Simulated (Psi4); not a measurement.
# C4H10S (1-butanethiol) at B3LYP/6-31G(d) (spherical functions), part 2 of 2

Psi4 1.11. Earlier steps stand in the parts before.

## Step 3: The triplet, same level

Input file input.inp:

```
memory 1600 mb

molecule m {
  0 3
  C
  C 1 1.51888
  C 2 1.521256 1 112.6762
  C 3 1.515915 2 112.55551 1 179.63728
  S 4 1.811179 3 114.40897 2 177.46323
  H 1 1.093389 2 111.10775 3 -59.93326
  H 1 1.092149 6 107.7189 2 122.43656
  H 1 1.093431 7 107.72111 6 -115.6861
  H 2 1.096174 1 109.65937 7 -58.08509
  H 2 1.096136 9 106.05318 3 117.66747
  H 3 1.096339 4 109.23005 5 -60.74878
  H 3 1.094796 11 106.15598 4 -117.55679
  H 4 1.093766 3 110.4918 12 -62.39471
  H 4 1.092513 13 106.8125 3 121.03909
  H 5 1.342844 4 96.74584 14 -63.17921
  symmetry c1
}

set {
  basis 6-31G*
  reference uks
  puream true
  e_convergence 1e-09
  d_convergence 1e-08
  scf_type pk
  dft_radial_points 99
  dft_spherical_points 590
  maxiter 200
}

energy_value, wavefunction = energy('b3lyp', return_wfn=True)
oeprop(wavefunction, 'MAYER_INDICES', 'WIBERG_LOWDIN_INDICES', 'DIPOLE', title='B3LYP')
```

Started as:

```bash
psi4 -n 1 input.inp input.out
```

input.out:

```text
Psi4 1.11 release

   => Loading Basis Set <=

    Name: 6-31G*
    Role: ORBITAL
    Keyword: BASIS

         ---------------------------------------------------------
                                   SCF
                              UKS Reference
                        1 Threads,   1525 MiB Core
         ---------------------------------------------------------

  ==> Geometry <==

    Molecular point group: c1
    Full point group: C1

    Geometry (in Angstrom), charge = 0, multiplicity = 3:

       Center              X                  Y                   Z               Mass
    ------------   -----------------  -----------------  -----------------  -----------------
         C            0.009212251621     1.545768848579    -2.719400996793    12.000000000000
         C            0.009212251621     1.545768848579    -1.200520996793    12.000000000000
         C            0.009212251621     0.142108507176    -0.614042128026    12.000000000000
[... 11 lines of this table left out ...]
         H            1.101413408372    -1.957501985206     1.146017973467     1.007825032230

  Running in c1 symmetry.

  Rotational constants: A =      0.54692  B =      0.04414  C =      0.04239 [cm^-1]
  Rotational constants: A =  16396.19609  B =   1323.38383  C =   1270.79519 [MHz]
  Nuclear repulsion =  223.871490979575896

  Charge       = 0
  Multiplicity = 3
  Electrons    = 50
  Nalpha       = 26
  Nbeta        = 24

  ==> Algorithm <==

  SCF Algorithm Type is PK.
  DIIS enabled.
  MOM disabled.
  Fractional occupation disabled.
  Guess Type is SAD.
  Energy threshold   = 1.00e-09
  Density threshold  = 1.00e-08
  Integral threshold = 1.00e-12

  ==> Primary Basis <==

  Basis Set: 6-31G*
    Blend: 6-31G*
    Number of shells: 52
    Number of basis functions: 94
    Number of Cartesian functions: 99
    Spherical Harmonics?: true
    Max angular momentum: 2

  ==> DFT Potential <==

   => LibXC <=

    Version 7.1.2

   => Composite Functional: B3LYP <=

    B3LYP Hyb-GGA Exchange-Correlation Functional

    Deriv               =              1
    GGA                 =           TRUE
    Meta                =          FALSE

    Exchange Hybrid     =           TRUE
    MP2 Hybrid          =          FALSE

   => Exchange Functionals <=

    0.0800   Slater exchange
    0.7200         Becke 88

   => Exact (HF) Exchange <=

    0.2000               HF

   => Correlation Functionals <=

    0.1900   Vosko, Wilk & Nusair (VWN5_RPA)
    0.8100   Lee, Yang & Parr

   => LibXC Density Thresholds  <==

    XC_HYB_GGA_XC_B3LYP:  1.00E-15

   => Molecular Quadrature <=

    Radial Scheme          =       TREUTLER
    Pruning Scheme         =           NONE
    Nuclear Scheme         =       TREUTLER

    Blocking Scheme        =         OCTREE
    BS radius alpha        =              1
    Pruning alpha          =              1
    Radial Points          =             99
    Spherical Points       =            590
    Total Points           =         814807
    Total Blocks           =           5620
    Max Points             =            256
    Max Functions          =             90
    Weights Tolerance      =       1.00E-15

  ==> Integral Setup <==

  Using in-core PK algorithm.
   Calculation information:
      Number of atoms:                  15
      Number of AO shells:              52
      Number of primitives:            127
      Number of atomic orbitals:        99
      Number of basis functions:        94

      Integral cutoff                 1.00e-12
      Number of threads:                 1

  Performing in-core PK
  Using 19940690 doubles for integral storage.
  We computed 815142 shell quartets total.
  Whereas there are 950131 unique shell quartets.

  ==> DiskJK: Disk-Based J/K Matrices <==

    J tasked:                  Yes
    K tasked:                  Yes
    wK tasked:                  No
    Memory [MiB]:              595
    Schwarz Cutoff:          1E-12

  Cached 25.0% of DFT collocation blocks in 0.428 [GiB].

  Minimum eigenvalue in the overlap matrix is 4.5050842375E-03.
  Reciprocal condition number of the overlap matrix is 8.1618203023E-04.
    Using symmetric orthogonalization.

  ==> Pre-Iterations <==

  SCF Guess: Superposition of Atomic Densities via on-the-fly atomic UHF (no occupation information).

   -------------------------
    Irrep   Nso     Nmo
   -------------------------
     A         94      94
   -------------------------
    Total      94      94
   -------------------------

  ==> Iterations <==

                        Total Energy        Delta E     RMS |[F,P]|

   @UKS iter SAD:  -556.03730098753067   -5.56037e+02   0.00000e+00
   @UKS iter   1:  -555.95618130231264    8.11197e-02   9.72154e-03 DIIS/ADIIS
   @UKS iter   2:  -555.01601294828924    9.40168e-01   1.54318e-02 DIIS/ADIIS
   @UKS iter   3:  -556.39099495153016   -1.37498e+00   2.57948e-03 DIIS/ADIIS
   @UKS iter   4:  -556.43323216083263   -4.22372e-02   7.04156e-04 DIIS/ADIIS
   @UKS iter   5:  -556.43617398836750   -2.94183e-03   2.66505e-04 DIIS/ADIIS
   @UKS iter   6:  -556.43658315656808   -4.09168e-04   8.33020e-05 DIIS
   @UKS iter   7:  -556.43667799839534   -9.48418e-05   4.67489e-05 DIIS
   @UKS iter   8:  -556.43671882461638   -4.08262e-05   2.12557e-05 DIIS
   @UKS iter   9:  -556.43673052932616   -1.17047e-05   1.62494e-05 DIIS
   @UKS iter  10:  -556.43673440549924   -3.87617e-06   4.52387e-06 DIIS
   @UKS iter  11:  -556.43673468943098   -2.83932e-07   1.37994e-06 DIIS
   @UKS iter  12:  -556.43673470389331   -1.44623e-08   5.00224e-07 DIIS
   @UKS iter  13:  -556.43673470523095   -1.33764e-09   2.32787e-07 DIIS
   @UKS iter  14:  -556.43673470554074   -3.09797e-10   8.51003e-08 DIIS
   @UKS iter  15:  -556.43673470562112   -8.03766e-11   1.71562e-08 DIIS
   @UKS iter  16:  -556.43673470562283   -1.70530e-12   1.23761e-08 DIIS
   @UKS iter  17:  -556.43673470562362   -7.95808e-13   3.26151e-09 DIIS
  Energy and wave function converged.
[... 8 lines left out ...]
   @Spin Contamination Metric:   3.352078255E-03
   @S^2 Expected:                2.000000000E+00
   @S^2 Observed:                2.003352078E+00
   @S   Expected:                1.000000000E+00
   @S   Observed:                1.000000000E+00
[... 37 lines left out ...]
    Final Occupation by Irrep:
[... 6 lines left out ...]
  @UKS Final Energy:  -556.43673470562362
[... 3 lines left out ...]
    Nuclear Repulsion Energy =            223.8714909795758956
    One-Electron Energy =               -1204.9509785640716473
    Two-Electron Energy =                 465.9929915582983426
    DFT Exchange-Correlation Energy =     -41.3502386794262691
    Empirical Dispersion Energy =           0.0000000000000000
    VV10 Nonlocal Energy =                  0.0000000000000000
    Total Energy =                       -556.4367347056237350
[... 23 lines left out ...]
 Dipole X            :         -0.9241186            1.1105644            0.1864458
 Dipole Y            :         -6.3283820            6.8726177            0.5442357
 Dipole Z            :          8.1935336           -8.6097508           -0.4162172
[... 17 lines left out ...]
 Dipole X            :         -0.9241186            1.1105644            0.1864458
 Dipole Y            :         -6.3283820            6.8726177            0.5442357
 Dipole Z            :          8.1935336           -8.6097508           -0.4162172
[... 71 lines left out ...]
                 6                   7                   8                   9                  10

    1     0.47610472109412     0.47489456006589     0.47602641856646    -0.00527369195540    -0.00525045851614
    2    -0.00400310988996    -0.00280948400320    -0.00394747086221     0.47108847730538     0.47127815657204
    3     0.00020272719548     0.00301322574495     0.00020085832640    -0.00494164708589    -0.00492693609016
[... 11 lines of this table left out ...]
   15     0.00000215382868     0.00000171598964     0.00000318157735     0.00000137032759     0.00003274875459

                11                  12                  13                  14                  15

    1     0.00041295001065     0.00042914503623     0.00015684216939     0.00027877107862     0.00000869773718
    2    -0.00481734427036    -0.00498302751928     0.00028372935780     0.00103627183632     0.00007034705702
    3     0.46836445147957     0.46950827362558    -0.00480796134534    -0.00313305108539     0.00011933033744
[... 11 lines of this table left out ...]
   15     0.00173573124527     0.00003933677969     0.00434909221262     0.00004504544606     0.00000000000000

  Atomic Valences:

 #  #
 Irrep: 1
      1:    3.863515455107712
      2:    3.887395852821709
      3:    3.854889175858597
      4:    3.548943977251962
      5:    1.530772023631802
      6:    0.934356187063445
      7:    0.933757235038196
      8:    0.934359535680887
      9:    0.934762180683137
     10:    0.931500250602070
     11:    0.946929104567922
     12:    0.934873392877122
     13:    0.943225630173483
     14:    0.939728101917180
     15:    0.811177567428869

  Wiberg Bond Indices using Orthogonal Lowdin Orbitals:

  Total Bond Index:
  Irrep: 1 Size: 15 x 15

                 1                   2                   3                   4                   5

    1     0.00000000000000     1.11377244776943     0.04659742452953     0.01243137556584     0.00720555501143
    2     1.11377244776943     0.00000000000000     1.07798266765283     0.05028976650064     0.02596123244277
    3     0.04659742452953     1.07798266765283     0.00000000000000     1.08411885322294     0.08838677564850
[... 11 lines of this table left out ...]
   15     0.00170775051231     0.00303184720885     0.00833607108619     0.10722213427398     0.83159908287472

                 6                   7                   8                   9                  10

    1     0.94757719698226     0.94500914517863     0.94756638752289     0.02054552558491     0.02043668274810
    2     0.02087979385527     0.02406042593620     0.02088614661719     0.91797903989917     0.91898554644771
    3     0.00344931107730     0.01135150534767     0.00340903001444     0.02029446188052     0.02044958742390
[... 11 lines of this table left out ...]
   15     0.00001212748870     0.00023865315021     0.00000774690379     0.00058446726446     0.00040386009785

                11                  12                  13                  14                  15

    1     0.00342242633780     0.00318734135905     0.00034900445883     0.00067303613864     0.00170775051231
    2     0.01969075266562     0.01962025077444     0.00342923647388     0.00459780146557     0.00303184720885
    3     0.90516050302174     0.90865469112586     0.02093296861273     0.02213936582779     0.00833607108619
[... 11 lines of this table left out ...]
   15     0.00814980863784     0.00145658227471     0.01488281701232     0.00517090618822     0.00000000000000

  Alpha Contribution:
  Irrep: 1 Size: 15 x 15

                 1                   2                   3                   4                   5

    1     0.00000000000000     0.55688341287319     0.02345760982197     0.00656456248210     0.00297486319038
    2     0.55688341287319     0.00000000000000     0.54239854653986     0.02646138266002     0.01085501236811
    3     0.02345760982197     0.54239854653986     0.00000000000000     0.55811716178416     0.03909712046401
[... 11 lines of this table left out ...]
   15     0.00169658802178     0.00290851540955     0.00718598036626     0.09930351070080     0.35092445991408

                 6                   7                   8                   9                  10

    1     0.47372260861247     0.47289502648842     0.47379874357171     0.01036491924500     0.01026715632798
    2     0.01043191637032     0.01209864440472     0.01045299273397     0.45882313984444     0.45950376273435
    3     0.00175100561863     0.00585542674397     0.00172751551216     0.01010918527609     0.01022385850805
[... 11 lines of this table left out ...]
   15     0.00000728356198     0.00023462053816     0.00000578225018     0.00058160624415     0.00033963601657

                11                  12                  13                  14                  15

    1     0.00161616112651     0.00149452223837     0.00016144782394     0.00029336614001     0.00169658802178
    2     0.00967383477379     0.00976241747574     0.00175549602647     0.00212961823651     0.00290851540955
    3     0.44792690205213     0.45058433117862     0.01060038433013     0.01097642964553     0.00718598036626
[... 11 lines of this table left out ...]
   15     0.00750638225528     0.00141415833794     0.00953515973261     0.00440768863618     0.00000000000000

  Beta Contribution:
  Irrep: 1 Size: 15 x 15

                 1                   2                   3                   4                   5

    1     0.00000000000000     0.55688903489623     0.02313981470757     0.00586681308374     0.00423069182104
    2     0.55688903489623     0.00000000000000     0.53558412111298     0.02382838384062     0.01510622007466
    3     0.02313981470757     0.53558412111298     0.00000000000000     0.52600169143878     0.04928965518450
[... 11 lines of this table left out ...]
   15     0.00001116249053     0.00012333179930     0.00115009071993     0.00791862357317     0.48067462296065

                 6                   7                   8                   9                  10

    1     0.47385458836979     0.47211411869021     0.47376764395118     0.01018060633992     0.01016952642012
    2     0.01044787748495     0.01196178153148     0.01043315388322     0.45915590005473     0.45948178371336
    3     0.00169830545867     0.00549607860370     0.00168151450228     0.01018527660443     0.01022572891586
[... 11 lines of this table left out ...]
   15     0.00000484392672     0.00000403261205     0.00000196465361     0.00000286102031     0.00006422408129

                11                  12                  13                  14                  15

    1     0.00180626521129     0.00169281912068     0.00018755663489     0.00037966999864     0.00001116249053
    2     0.01001691789183     0.00985783329871     0.00167374044741     0.00246818322907     0.00012333179930
    3     0.45723360096961     0.45807035994724     0.01033258428260     0.01116293618226     0.00115009071993
[... 11 lines of this table left out ...]
   15     0.00064342638256     0.00004242393677     0.00534765727971     0.00076321755204     0.00000000000000

  Atomic Valences:

 #  #
 Irrep: 1
      1:    4.070481299699650
      2:    4.221166955709579
      3:    4.221263216471954
      4:    4.205798419585096
      5:    2.178694106951895
      6:    1.003167210807943
      7:    1.002099451979046
      8:    1.003081918595998
      9:    1.006274995255519
     10:    1.004351229472021
     11:    1.012706357168081
     12:    1.005702488478952
     13:    1.015428706001599
     14:    1.004257915831016
     15:    0.982803854974143

    Psi4 run time: 0:00:45.99
```

Run time: 47 s. Hardware: 1 thread of Intel Xeon 6975P-C (Granite Rapids), shared host; peak memory 0.87 GiB.

## Step 4: Results

What follows sums up all 2 parts.

At B3LYP/6-31G* (spherical functions):

| quantity | value |
| --- | --- |
| singlet: total energy | -556.63495 Eh |
| singlet: dipole moment | 1.91 D |
| singlet: HOMO energy | -6.33 eV |
| singlet: LUMO energy | 0.89 eV |
| singlet: HOMO–LUMO gap | 7.22 eV |
| triplet: total energy | -556.43673 Eh |
| triplet: dipole moment | 1.80 D |
| triplet: HOMO energy (highest over α and β) | -1.24 eV |
| triplet: ⟨S²⟩ | 2.003 |
| vertical energy of the triplet above the singlet | 5.394 eV |

What this shows: At this shape the triplet lies 5.39 eV (520 kJ/mol) above the singlet.
